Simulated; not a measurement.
Results of HSE06 (plane waves, PAW) for diamond.

An unreconstructed 1×1 slab of the (100) face, relaxed under r²SCAN and not again under HSE06, was run without spin polarisation. It has 12 atoms, two equal faces of 6.338 Å² each and an energy of -3002.8717 eV. A bulk cell of 4 atoms with the same orientation and in-plane k mesh has -1003.5404 eV. Energies are extrapolated to zero smearing.

Numerical settings: plane-wave cutoff 500 eV, 8×8×1 k mesh (along the axes of the cell as run), gaussian smearing 0.02 eV, scalar-relativistic PAW data made under PBE.

Worked out: γ = (E_slab − N E_bulk per atom)/2A = [-3002.8717 − 12 × (-1003.5404/4)]/(2 × 6.338) = 0.6114 eV/Å². With 16.022 J/m² per eV/Å² this is 9.80 J/m², or 3.87 eV per surface cell and face. This holds for the ideal face with its dangling bonds, unpolarised; the real clean face forms dimers (2×1), which lowers its energy.

Note: the run warned that its SCF threshold was loose for the stress; the run warned that its exchange threshold was loose for the stress.
